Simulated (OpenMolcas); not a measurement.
# A workflow on H2O2 (hydrogen peroxide), part 3 of 4

OpenMolcas 26.06. The steps go on from the part before.

### Step 6. An energy scan at CASPT2[IPEA 0.5](14,10)/ANO-R1 (sfX2C, ipea shift 0.5 Eh, pt2 variant SS) (run 5)

Contents of step5.input:

```
* H2O2 CASPT2
>>> EXPORT MOLCAS_PRINT=2
>>> COPY $CurrDir/step2.RasOrb $Project.RasOrb
>>> ForEach K in (1, 2, 3, 4, 5, 6, 7, 8)

&GATEWAY
  Coord=$CurrDir/point$K.xyz
  Basis=ANO-R1
  Group=NoSym

&SEWARD

&RASSCF
  FileOrb=$Project.RasOrb
  Spin=1
  Nactel=14 0 0
  Inactive=2
  Ras2=10
  OrbListing=Nothing

&CASPT2
  IPEA=0.5
  Imaginary=0.2
>>> EndDo
```

On the command line:

```console
$ export MOLCAS_MEM=1860
$ pymolcas step5.input > step5.log
```

The log of the run:

```text
--- Start Module: gateway ---

                                              &GATEWAY

                       available to each process: 1.9 GB of memory, 1 thread

++    Symmetry information:
      ---------------------

                    Character Table for C1

                             E
                    a        1  x, y, xy, Rz, z, xz, Ry, yz, Rx, I
--

++    Basis set information:
      ----------------------

      Basis set label: O.ANO-R...3S2P1D.

      Electronic valence basis set:
      ------------------
      Associated Effective Charge   8.000000 au
      Associated Actual Charge      8.000000 au
      Nuclear Model: Finite nucleus - Gaussian distribution
        Gaussian exponent, Xi/bohr**(-2):  5.86314E+08

      Shell  nPrim  nBasis  Cartesian Spherical Contaminant
         s      13       3        X
         p       8       2        X
         d       4       1                 X

      Basis set label: H.ANO-R...2S1P.

      Electronic valence basis set:
      ------------------
      Associated Effective Charge   1.000000 au
      Associated Actual Charge      1.000000 au
      Nuclear Model: Finite nucleus - Gaussian distribution
        Gaussian exponent, Xi/bohr**(-2):  2.12482E+09

      Shell  nPrim  nBasis  Cartesian Spherical Contaminant
         s       7       2        X
         p       4       1        X
--

++    Molecular structure info:
      -------------------------

                    ************************************************
                    **** Cartesian Coordinates / bohr, angstrom ****
                    ************************************************

     Center  Label                x              y              z                     x              y              z
        1      O1              -0.919949      -1.098095       0.057807             -0.486816      -0.581087       0.030590
        2      O2               0.091244       1.376501       0.390965              0.048284       0.728413       0.206890
        3      H3               0.352245      -2.110824       0.883258              0.186400      -1.117000       0.467400
        4      H4               0.476370       1.832681      -1.332087              0.252084       0.969813      -0.704910

                    ***************************************
                    *    InterNuclear Distances / bohr    *
                    ***************************************

               1 O1            2 O2            3 H3            4 H4
    1 O1       0.000000
    2 O2       2.693906        0.000000
    3 H3       1.823586        3.531559        0.000000
    4 H4       3.531425        1.823549        4.524864        0.000000

                    *******************************************
                    *    InterNuclear Distances / angstrom    *
                    *******************************************

               1 O1            2 O2            3 H3            4 H4
    1 O1       0.000000
    2 O2       1.425554        0.000000
    3 H3       0.965000        1.868821        0.000000
    4 H4       1.868749        0.964981        2.394455        0.000000

                    **************************************
                    *    Valence Bond Angles / degree    *
                    **************************************
                          Atom centers                 Phi
                      2 O2       1 O1       3 H3       101.09
                      1 O1       2 O2       4 H4       101.08

           ***************************************************************
           *              Valence Dihedral Angles / degree               *
           ***************************************************************
                    Atom centers                       Phi1     Phi2     Theta
           3 H3       1 O1       2 O2       4 H4        101.09   101.08   113.39
--

            Nuclear Potential Energy             37.28299448 au

--- Stop Module: gateway /rc=_RC_ALL_IS_WELL_ ---

--- Start Module: seward ---

                                              &SEWARD

                       available to each process: 1.9 GB of memory, 1 thread

               SEWARD will generate:
                  Multipole Moment integrals up to order  2
                  Kinetic Energy integrals
                  Nuclear Attraction integrals (finite nuclei - Gaussian type)
                  One-Electron Hamiltonian integrals
                  Velocity integrals
                  Relativistic X2C integrals
                  Orbital angular momentum around ( -0.3652   0.1227   0.1978 )
                  Velocity quadrupole around ( -0.3652   0.1227   0.1978 )
                  Atomic mean-field integrals
                  Two-Electron Repulsion integrals

                   Integrals are discarded if absolute value <: 1.00E-14
                   Integral cutoff threshold is set to       <: 1.00E-16

            Nuclear Potential Energy             37.28299448 au

      Basis set specifications :
      Symmetry species         a
      Basis functions           38

--- Stop Module: seward /rc=_RC_ALL_IS_WELL_ ---
--- Module seward spent 2 seconds ---

--- Start Module: rasscf ---

                                              &RASSCF

                       available to each process: 1.9 GB of memory, 1 thread

      Header of the ONEINT file:
      --------------------------

      OrdInt status: non-squared

[... 88 lines left out ...]
      Convergence after 14 iterations
[... 12 lines left out ...]
      conf/sym  1111111111     Coeff  Weight
[... 16 lines left out ...]
      RASSCF energy for state  1                   -151.03770557
[... 42 lines left out ...]
      Dipole Moment (debye):
[... 114 lines left out ...]
 Compute H0 matrices for state    1
[... 33 lines left out ...]
      Reference weight:           0.93608
[... 257 lines left out ...]
      Convergence after 10 iterations
[... 12 lines left out ...]
      conf/sym  1111111111     Coeff  Weight
[... 16 lines left out ...]
      RASSCF energy for state  1                   -151.03259407
[... 42 lines left out ...]
      Dipole Moment (debye):
[... 114 lines left out ...]
 Compute H0 matrices for state    1
[... 33 lines left out ...]
      Reference weight:           0.93575
[... 256 lines left out ...]
      Convergence after  9 iterations
[... 12 lines left out ...]
      conf/sym  1111111111     Coeff  Weight
[... 18 lines left out ...]
      RASSCF energy for state  1                   -151.00964410
[... 42 lines left out ...]
      Dipole Moment (debye):
[... 114 lines left out ...]
 Compute H0 matrices for state    1
[... 33 lines left out ...]
      Reference weight:           0.93556
[... 256 lines left out ...]
      Convergence after 10 iterations
[... 12 lines left out ...]
      conf/sym  1111111111     Coeff  Weight
[... 17 lines left out ...]
      RASSCF energy for state  1                   -150.97421416
[... 42 lines left out ...]
      Dipole Moment (debye):
[... 114 lines left out ...]
 Compute H0 matrices for state    1
[... 33 lines left out ...]
      Reference weight:           0.93579
[... 250 lines left out ...]
      Convergence after  9 iterations
[... 12 lines left out ...]
      conf/sym  1111111111     Coeff  Weight
[... 17 lines left out ...]
      RASSCF energy for state  1                   -150.94101668
[... 42 lines left out ...]
      Dipole Moment (debye):
[... 114 lines left out ...]
 Compute H0 matrices for state    1
[... 33 lines left out ...]
      Reference weight:           0.93643
[... 249 lines left out ...]
      Convergence after  9 iterations
[... 12 lines left out ...]
      conf/sym  1111111111     Coeff  Weight
[... 17 lines left out ...]
      RASSCF energy for state  1                   -150.92081563
[... 42 lines left out ...]
      Dipole Moment (debye):
[... 114 lines left out ...]
 Compute H0 matrices for state    1
[... 33 lines left out ...]
      Reference weight:           0.93721
[... 247 lines left out ...]
      Convergence after 10 iterations
[... 12 lines left out ...]
      conf/sym  1111111111     Coeff  Weight
[... 17 lines left out ...]
      RASSCF energy for state  1                   -150.91245017
[... 42 lines left out ...]
      Dipole Moment (debye):
[... 114 lines left out ...]
 Compute H0 matrices for state    1
[... 33 lines left out ...]
      Reference weight:           0.93776
[... 249 lines left out ...]
      Convergence after  9 iterations
[... 12 lines left out ...]
      conf/sym  1111111111     Coeff  Weight
[... 17 lines left out ...]
      RASSCF energy for state  1                   -150.91047548
[... 42 lines left out ...]
      Dipole Moment (debye):
[... 11 lines left out ...]
      LoProp population analysis for root number:  1
      -----------------------------------------------

++    LoProp analysis:
      ----------------

++    Static properties:
      ------------------

      LoProp Charges per center

                   O1       O2       H3       H4
      Nuclear      8.0000   8.0000   1.0000   1.0000
      Electronic  -8.1015  -8.3288  -1.0015  -0.5683

      Total       -0.1015  -0.3288  -0.0015   0.4317
--

      Natural Bond Order analysis for root number:  1

++    Natural Bond Order analysis
      ---------------------------
      Based on LoProp computed density
      -------------------------------------------------------------------------------------
      Atom A       Atom B       Bond Order
      -------------------------------------------------------------------------------------
      NBO located      1.000 non-bonded electrons on atom O1
      NBO located      0.999 non-bonded electrons on atom O2
      The remaining    7.543 electrons are to be considered as diffuse
--

--

      Average orbitals are written to the RASORB file
      Natural orbitals for root   1 are written to the RASORB.1 file
      Spin density orbitals for root   1 are written to the SPDORB.1 file

--- Stop Module: rasscf /rc=_RC_ALL_IS_WELL_ ---
--- Module rasscf spent 3 seconds ---

--- Start Module: caspt2 ---

                                              &CASPT2

                       available to each process: 1.9 GB of memory, 1 thread

++    Wave function specifications:
      -----------------------------

      Number of closed shell electrons           0
      Number of electrons in active shells      14
      Max number of holes in RAS1 space          0
      Max number of electrons in RAS3 space      0
      Number of inactive orbitals                0
      Number of active orbitals                 10
      Number of secondary orbitals              26
      Spin quantum number                      0.0
      State symmetry                             1
      Number of CSFs                          4950
      Number of CASSCF root(s) available         1
      CASPT2 state passed to geometry opt.       1
      A file JOBMIX will be created
      This is a CASSCF or RASSCF reference function
--

++    Orbital specifications:
      -----------------------

      Symmetry species                           1
                                                 a
      Frozen orbitals                            2
      Inactive orbitals                          0
      Active orbitals                           10
      Secondary orbitals                        26
      Deleted orbitals                           0
      Number of basis functions                 38
--

++    CASPT2 specifications:
      ----------------------

      Type of calculation                        SS-CASPT2
      Fock operator                              state-specific
      IPEA shift                                 0.50
      Real shift                                 0.00
      Imaginary shift                            0.20
      The input orbitals will be transformed to quasi-canonical
--

--------------------------------------------------------------------------------
 Estimated memory requirements:
  POLY3 :                  1094700
  RHS:                      805092
  SIGMA :                   354000
  PRPCTL:                        0
 Available workspace:    232456478

++ CASPT2 computation for group   1

********************************************************************************
 Multi-State initialization phase begins for group   1
--------------------------------------------------------------------------------
********************************************************************************
 Compute H0 matrices for state    1
--------------------------------------------------------------------------------
--------------------------------------------------------------------------------
 H0 matrices have been computed.

********************************************************************************
  CASPT2 EQUATION SOLUTION
--------------------------------------------------------------------------------

  Total nr of CASPT2 parameters:
   Before reduction:       59930
   After  reduction:       59670

 Variance of |WF0>:       1.2004023850

 The contributions to the second order correlation energy in atomic units.
-----------------------------------------------------------------------------------------------------------------------------
  IT.      VJTU        VJTI        ATVX        AIVX        VJAI        BVAT        BJAT        BJAI        TOTAL       RNORM
-----------------------------------------------------------------------------------------------------------------------------
   1     0.000000    0.000000   -0.105772    0.000000    0.000000   -0.155538    0.000000    0.000000   -0.261310    0.007957
   2     0.000000    0.000000   -0.106635    0.000000    0.000000   -0.155653    0.000000    0.000000   -0.262288    0.000885
   3     0.000000    0.000000   -0.106667    0.000000    0.000000   -0.155656    0.000000    0.000000   -0.262322    0.000117
   4     0.000000    0.000000   -0.106660    0.000000    0.000000   -0.155653    0.000000    0.000000   -0.262313    0.000017
   5     0.000000    0.000000   -0.106660    0.000000    0.000000   -0.155653    0.000000    0.000000   -0.262312    0.000003
-----------------------------------------------------------------------------------------------------------------------------

  FINAL CASPT2 RESULT:

      Reference energy:        -150.9104754808
      E2 (Non-variational):      -0.2623126395
      Shift correction:          -0.0007840982
      E2 (Variational):          -0.2630967377
      Total energy:            -151.1735722185
      Residual norm:              0.0000003898
      Reference weight:           0.93794

      Contributions to the CASPT2 correlation energy
      Active & Virtual Only:         -0.2623126395
      One Inactive Excited:           0.0000000000
      Two Inactive Excited:           0.0000000000

++ Denominators, etc.
--------------------------------------------------------------------------------------------------------------
 Report on small energy denominators, large coefficients, and large energy contributions.
CASE  SYMM ACTIVE-MIX  NON-ACTIVE INDICES          DENOMINATOR     RHS VALUE       COEFFICIENT     CONTRIBUTION
ATVX     1  Mu1.0011  Se1.017                       1.63440847      0.06459266     -0.03862209     -0.00249470
ATVX     1  Mu1.0059  Se1.018                       2.35419857      0.06892470     -0.02889089     -0.00199130
--

   (Skipping property calculation,
    use PROP keyword to activate)
--

  Total CASPT2 energies:
::    CASPT2 Root  1     Total energy:   -151.17357222

  A NEW JOBIPH FILE NAMED 'JOBMIX' IS PREPARED.
********************************************************************************
--- Stop Module: caspt2 /rc=_RC_ALL_IS_WELL_ ---
--- Module caspt2 spent 3 seconds ---

>>> END FOREACH

.##################.
.# Happy landing! #.
.##################.

    Timing: Wall=76.43 User=66.88 System=8.49
```

Wall time 77 s (1 thread of AMD EPYC 7R43 (Zen 3), shared host); peak memory 0.38 GiB.

The scan, from its lowest point:

```
H3–O1 (Å)  energy (kJ/mol)
    0.965              0.0
    1.061             16.6
    1.206             83.7
    1.399            187.9
    1.640            288.2
    1.930            351.6
    2.316            379.1
    2.895            386.4
```

(Part 3 of 4 ends here.)
